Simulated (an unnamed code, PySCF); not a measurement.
Dimer: HCl (SMILES Cl) (first 2 atoms) with H2S (SMILES S); geometry from B3LYP-D3(BJ)/def2-TZVP, rigid monomers moved along the line of their centres of mass till H2···S3 is 3.34 Å.
(charge 0, multiplicity 1):
```json
[
 {"atom": "Cl", "x (Å)": "0.5536", "y (Å)": "0.1862", "z (Å)": "-0.6266"},
 {"atom": "H", "x (Å)": "0.4726", "y (Å)": "0.3489", "z (Å)": "0.6605"},
 {"atom": "S", "x (Å)": "0.2065", "y (Å)": "0.4776", "z (Å)": "3.9901"},
 {"atom": "H", "x (Å)": "-0.9247", "y (Å)": "-0.2467", "z (Å)": "3.9672"},
 {"atom": "H", "x (Å)": "0.9765", "y (Å)": "-0.6138", "z (Å)": "4.1334"}
]
```

Monomers are frozen at their geometry in the pair; levels with a basis set take the counterpoise correction.

Rows in 6-31G* carry no dispersion term and start afresh at each structure (6-31G* with six Cartesian d functions).

The values were computed with the unnamed code; PySCF for 6-31G* rows. Each number belongs to the level named beside it.

Problem. What interaction energy does HF/6-31G* give?

Solution. -1.4 kcal/mol
